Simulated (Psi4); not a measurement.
# C4H2N2 (SMILES N#C/C=C/C#N) at wB97X-V/6-31G(d) (spherical functions), part 2 of 2

Psi4 1.11. The steps go on from the part before.

**3. The triplet, same level**

The input, c4h2n2.inp:

```
memory 2200 MB

molecule system {
  0 3
  N      1.244320    -2.464580     1.128590
  C      0.953880    -1.434180     0.703710
  C      0.623540    -0.156980     0.183070
  C     -0.623580     0.156950    -0.183090
  C     -0.953900     1.434180    -0.703690
  N     -1.244220     2.464600    -1.128590
  H      1.432450     0.559890     0.094000
  H     -1.432500    -0.559890    -0.093990
  symmetry c1
  no_reorient
  no_com
}

set globals {
  reference            uks
  puream               true
  e_convergence        1e-09
  d_convergence        1e-08
  scf_type             pk
  dft_radial_points    99
  dft_spherical_points 590
  maxiter              100
}

e_tot = energy('wb97x-v/6-31G*')
```

Launch:

```
$ psi4 -i c4h2n2.inp -o c4h2n2.out -n 1
```

c4h2n2.out:

```text
Psi4 1.11 release

   => Loading Basis Set <=

    Name: 6-31G*
    Role: ORBITAL
    Keyword: BASIS

         ---------------------------------------------------------
                                   SCF
                              UKS Reference
                        1 Threads,   2098 MiB Core
         ---------------------------------------------------------

  ==> Geometry <==

    Molecular point group: c1
    Full point group: C1

    Geometry (in Angstrom), charge = 0, multiplicity = 3:

       Center              X                  Y                   Z               Mass
    ------------   -----------------  -----------------  -----------------  -----------------
         N            1.244320000000    -2.464580000000     1.128590000000    14.003074004430
         C            0.953880000000    -1.434180000000     0.703710000000    12.000000000000
         C            0.623540000000    -0.156980000000     0.183070000000    12.000000000000
         C           -0.623580000000     0.156950000000    -0.183090000000    12.000000000000
         C           -0.953900000000     1.434180000000    -0.703690000000    12.000000000000
         N           -1.244220000000     2.464600000000    -1.128590000000    14.003074004430
         H            1.432450000000     0.559890000000     0.094000000000     1.007825032230
         H           -1.432500000000    -0.559890000000    -0.093990000000     1.007825032230

  Running in c1 symmetry.

  Rotational constants: A =      1.57302  B =      0.05002  C =      0.04848 [cm^-1]
  Rotational constants: A =  47158.05768  B =   1499.50647  C =   1453.29537 [MHz]
  Nuclear repulsion =  163.069810007038711

  Charge       = 0
  Multiplicity = 3
  Electrons    = 40
  Nalpha       = 21
  Nbeta        = 19

  ==> Algorithm <==

  SCF Algorithm Type is PK.
  DIIS enabled.
  MOM disabled.
  Fractional occupation disabled.
  Guess Type is SAD.
  Energy threshold   = 1.00e-09
  Density threshold  = 1.00e-08
  Integral threshold = 1.00e-12

  ==> Primary Basis <==

  Basis Set: 6-31G*
    Blend: 6-31G*
    Number of shells: 40
    Number of basis functions: 88
    Number of Cartesian functions: 94
    Spherical Harmonics?: true
    Max angular momentum: 2

  ==> DFT Potential <==

   => LibXC <=

    Version 7.1.2

   => Composite Functional: WB97X-V <=

    wB97X-V Hyb-GGA Exchange-Correlation Functional

    Deriv               =              1
    GGA                 =           TRUE
    Meta                =          FALSE

    Exchange Hybrid     =           TRUE
    MP2 Hybrid          =          FALSE

   => Exchange-Correlation Functionals <=

    1.0000   wB97X-V range-separated functional

   => Exact (HF) Exchange <=

    0.8330            HF,LR [omega = 0.3000]
    0.1670               HF

   => LibXC Density Thresholds  <==

    XC_HYB_GGA_XC_WB97X_V:  1.00E-14

   => VV10 Non-Local Parameters <=

    VV10 B              =     6.0000E+00
    VV10 C              =     1.0000E-02

   => Molecular Quadrature <=

    Radial Scheme          =       TREUTLER
    Pruning Scheme         =           NONE
    Nuclear Scheme         =       TREUTLER

    Blocking Scheme        =         OCTREE
    BS radius alpha        =              1
    Pruning alpha          =              1
    Radial Points          =             99
    Spherical Points       =            590
    Total Points           =         435439
    Total Blocks           =           3126
    Max Points             =            256
    Max Functions          =             85
    Weights Tolerance      =       1.00E-15

  ==> Integral Setup <==

  Using in-core PK algorithm.
   Calculation information:
      Number of atoms:                   8
      Number of AO shells:              40
      Number of primitives:             98
      Number of atomic orbitals:        94
      Number of basis functions:        88

      Integral cutoff                 1.00e-12
      Number of threads:                 1

  Performing in-core PK
  Using 23008458 doubles for integral storage.
  We computed 278337 shell quartets total.
  Whereas there are 336610 unique shell quartets.

  Computing range-separated integrals for PK
  We computed 278337 wK shell quartets total.
  Whereas there are 336610 wK unique shell quartets.

  ==> DiskJK: Disk-Based J/K Matrices <==

    J tasked:                  Yes
    K tasked:                  Yes
    wK tasked:                 Yes
    Omega:               3.000E-01
    Memory [MiB]:              694
    Schwarz Cutoff:          1E-12

  Cached 100.0% of DFT collocation blocks in 0.858 [GiB].

  Minimum eigenvalue in the overlap matrix is 1.2883966371E-03.
  Reciprocal condition number of the overlap matrix is 2.7137731388E-04.
    Using symmetric orthogonalization.

  ==> Pre-Iterations <==

  SCF Guess: Superposition of Atomic Densities via on-the-fly atomic UHF (no occupation information).

   -------------------------
    Irrep   Nso     Nmo
   -------------------------
     A         88      88
   -------------------------
    Total      88      88
   -------------------------

  ==> Iterations <==

                        Total Energy        Delta E     RMS |[F,P]|

   @UKS iter SAD:  -261.68235636674774   -2.61682e+02   0.00000e+00
   @UKS iter   1:  -262.68805886802926   -1.00570e+00   6.37525e-03 DIIS/ADIIS
   @UKS iter   2:  -262.61941031683472    6.86486e-02   8.19650e-03 DIIS/ADIIS
   @UKS iter   3:  -262.84895669748909   -2.29546e-01   9.53930e-04 DIIS/ADIIS
   @UKS iter   4:  -262.85385731698966   -4.90062e-03   3.40572e-04 DIIS/ADIIS
   @UKS iter   5:  -262.85516913197682   -1.31181e-03   1.77402e-04 DIIS/ADIIS
   @UKS iter   6:  -262.85557457719739   -4.05445e-04   7.26542e-05 DIIS
   @UKS iter   7:  -262.85571959859567   -1.45021e-04   2.37938e-05 DIIS
   @UKS iter   8:  -262.85573351505997   -1.39165e-05   1.12385e-05 DIIS
   @UKS iter   9:  -262.85573762035369   -4.10529e-06   4.38510e-06 DIIS
   @UKS iter  10:  -262.85573831811104   -6.97757e-07   8.62491e-07 DIIS
   @UKS iter  11:  -262.85573833646941   -1.83584e-08   4.78128e-07 DIIS
   @UKS iter  12:  -262.85573833827664   -1.80722e-09   2.77462e-07 DIIS
   @UKS iter  13:  -262.85573833926702   -9.90383e-10   1.21362e-07 DIIS
   @UKS iter  14:  -262.85573833980754   -5.40524e-10   6.05604e-08 DIIS
   @UKS iter  15:  -262.85573833995318   -1.45633e-10   3.99526e-08 DIIS
   @UKS iter  16:  -262.85573833996813   -1.49498e-11   7.19262e-09 DIIS
  Energy and wave function converged.

  ==> Post-Iterations <==

   Electrons on quadrature grid:
      Nalpha   =   20.9999999350 ; deviation = -6.504e-08
      Nbeta    =   18.9999998962 ; deviation = -1.038e-07
      Ntotal   =   39.9999998311 ; deviation = -1.689e-07

   @Spin Contamination Metric:   3.864718942E-02
   @S^2 Expected:                2.000000000E+00
   @S^2 Observed:                2.038647189E+00
   @S   Expected:                1.000000000E+00
   @S   Observed:                1.000000000E+00

    Orbital Energies [Eh]
    ---------------------

    Alpha Occupied:

       1A    -14.464675     2A    -14.464670     3A    -10.370835
       4A    -10.370177     5A    -10.350409     6A    -10.350383
       7A     -1.086339     8A     -1.078907     9A     -1.016682
      10A     -0.857029    11A     -0.706113    12A     -0.679094
      13A     -0.584595    14A     -0.571079    15A     -0.515913
      16A     -0.512025    17A     -0.504185    18A     -0.477701
      19A     -0.470787    20A     -0.449421    21A     -0.281054

    Alpha Virtual:

      22A      0.094078    23A      0.104216    24A      0.140988
      25A      0.184616    26A      0.185867    27A      0.223841
      28A      0.257496    29A      0.344199    30A      0.346470
      31A      0.462683    32A      0.498285    33A      0.567009
      34A      0.596218    35A      0.640582    36A      0.658505
      37A      0.687895    38A      0.694203    39A      0.707053
      40A      0.730132    41A      0.751308    42A      0.755692
      43A      0.794019    44A      0.827101    45A      0.887778
      46A      0.912477    47A      0.937498    48A      0.942061
      49A      0.977000    50A      0.982281    51A      1.017596
      52A      1.074986    53A      1.123901    54A      1.195908
      55A      1.298356    56A      1.360917    57A      1.428578
      58A      1.435216    59A      1.534815    60A      1.586930
      61A      1.603654    62A      1.617820    63A      1.644008
      64A      1.685906    65A      1.698134    66A      1.761350
      67A      1.853283    68A      1.921961    69A      2.019240
      70A      2.027767    71A      2.030950    72A      2.042979
      73A      2.070646    74A      2.093614    75A      2.111944
      76A      2.179032    77A      2.351131    78A      2.377062
      79A      2.574879    80A      2.578316    81A      2.871481
      82A      2.878399    83A      2.891750    84A      2.897684
      85A      3.080271    86A      3.085169    87A      3.458082
      88A      3.487267

    Beta Occupied:

       1A    -14.457794     2A    -14.457789     3A    -10.361982
       4A    -10.361321     5A    -10.352607     6A    -10.352580
       7A     -1.069707     8A     -1.063336     9A     -0.979973
      10A     -0.832239    11A     -0.695110    12A     -0.667124
      13A     -0.576903    14A     -0.499484    15A     -0.498264
      16A     -0.491117    17A     -0.471585    18A     -0.464011
      19A     -0.463574

    Beta Virtual:

      20A     -0.145673    21A      0.025405    22A      0.099926
      23A      0.108238    24A      0.188554    25A      0.194268
      26A      0.231011    27A      0.239769    28A      0.267559
      29A      0.346696    30A      0.352449    31A      0.469021
      32A      0.517758    33A      0.589922    34A      0.603505
      35A      0.640155    36A      0.657266    37A      0.697232
      38A      0.721154    39A      0.738318    40A      0.748586
      41A      0.755643    42A      0.761123    43A      0.800454
      44A      0.835568    45A      0.913026    46A      0.922706
      47A      0.946449    48A      0.961569    49A      0.981033
      50A      0.987459    51A      1.026904    52A      1.083735
      53A      1.131048    54A      1.211240    55A      1.305652
      56A      1.400865    57A      1.442318    58A      1.458637
      59A      1.553821    60A      1.594029    61A      1.611019
      62A      1.626740    63A      1.672831    64A      1.691935
      65A      1.708374    66A      1.766243    67A      1.859553
      68A      1.951587    69A      2.039771    70A      2.040766
      71A      2.046759    72A      2.059187    73A      2.088843
      74A      2.119301    75A      2.123279    76A      2.214159
      77A      2.377932    78A      2.418771    79A      2.583116
      80A      2.601783    81A      2.887308    82A      2.890279
      83A      2.908362    84A      2.908508    85A      3.086278
      86A      3.093344    87A      3.464471    88A      3.492916

    Final Occupation by Irrep:
              A
    DOCC [    19 ]
    SOCC [     2 ]
    NA   [    21 ]
    NB   [    19 ]

  @UKS Final Energy:  -262.85573833996813

   => Energetics <=

    Nuclear Repulsion Energy =            163.0698100070387113
    One-Electron Energy =                -675.7087102321767134
    Two-Electron Energy =                 274.8508324830200422
    DFT Exchange-Correlation Energy =     -25.2282017565900922
    Empirical Dispersion Energy =           0.0000000000000000
    VV10 Nonlocal Energy =                  0.1605311587399917
    Total Energy =                       -262.8557383399680702

  UHF NO Occupations:
  HONO-2 :   19  A 1.9912945
  HONO-1 :   20  A 1.0000000
  HONO-0 :   21  A 1.0000000
  LUNO+0 :   22  A 0.0087055
  LUNO+1 :   23  A 0.0080130
  LUNO+2 :   24  A 0.0006240
  LUNO+3 :   25  A 0.0005619

Computation Completed

Properties will be evaluated at   0.000000,   0.000000,   0.000000 [a0]

Properties computed using the SCF density matrix

 Multipole Moments:

 ------------------------------------------------------------------------------------
     Multipole            Electronic (a.u.)      Nuclear  (a.u.)        Total (a.u.)
 ------------------------------------------------------------------------------------

 L = 1.  Multiply by 2.5417464519 to convert [e a0] to [Debye]
 Dipole X            :         -0.0006221            0.0005480           -0.0000741
 Dipole Y            :          0.0000583           -0.0000756           -0.0000173
 Dipole Z            :          0.0000012            0.0000189            0.0000201
 Magnitude           :                                                    0.0000787

 ------------------------------------------------------------------------------------

	total time  =        257 seconds =       4.28 minutes

    Psi4 run time: 0:04:17.13
```

Run time: 4.3 min. Hardware: 1 thread of Intel Xeon Platinum 8259CL at 2.50GHz (Skylake/Cascade Lake), shared host; peak memory 1.3 GiB.

**4. What came out**

The summary covers parts 1 to 2.

Level: wB97X-V/6-31G* (spherical functions).

| quantity | value |
| --- | --- |
| singlet: total energy | -262.97973 Eh |
| singlet: dipole moment | 0.00 D |
| singlet: HOMO energy | -10.86 eV |
| singlet: LUMO energy | -0.67 eV |
| singlet: HOMO–LUMO gap | 10.19 eV |
| triplet: total energy | -262.85574 Eh |
| triplet: dipole moment | 0.00 D |
| triplet: HOMO energy (highest over α and β) | -7.65 eV |
| triplet: LUMO energy (lowest over α and β) | -3.96 eV |
| triplet: ⟨S²⟩ | 2.039 |
| vertical energy of the triplet above the singlet | 3.374 eV |

What this shows: At this shape the triplet lies 3.37 eV (326 kJ/mol) above the singlet.
